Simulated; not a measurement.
Results of BLYP (PAW) for chalcopyrite AgAlS₂.

Numerical settings: plane-wave cutoff 520 eV, 8×8×8 k mesh, Fermi–Dirac smearing 0.01 eV, no spin polarisation, scalar-relativistic PAW data made under PBE.

Shape and atoms are relaxed at each volume.

Pressure at four volumes; x = ln(V/22.832 Å³). One pressure is withheld.

```tsv
V (Å³/atom)	x	P (GPa)
21.919	-0.0408	2.49
22.832	0.0000	0.01
23.289	0.0198	-1.04
23.746	0.0393	?
```

Question: Pass a parabola P(x) through the three rows shown, estimate the bulk modulus and its pressure derivative near zero pressure, and predict the withheld pressure.

Answer: Slopes between the rows: (0.01 − (2.49))/(0.0000 − (-0.0408)) = -60.78 and (-1.04 − (0.01))/(0.0198 − (0.0000)) = -53.03 GPa. Their difference over the span 0.0606 is c = 7.75/0.0606 = 127.9 GPa, so P(x) = 2.49 + (-60.78)(x − (-0.0408)) + 127.9 (x − (-0.0408))(x − (0.0000)). At the middle row B = −dP/dx = −[-60.78 + 127.9 × 0.0408] = 55.6 GPa, and B′ = dB/dP = 2c/B = 4.6. At x = 0.0393 the parabola gives -1.98 GPa; the run gives -1.96 GPa. The Birch–Murnaghan fit to the energies at all volumes has B0 = 55.1 GPa and B′ = 4.8.

Note: the volume lies 10 % above that of the published cell; the bulk modulus comes from volumes at which shape and atoms were relaxed.
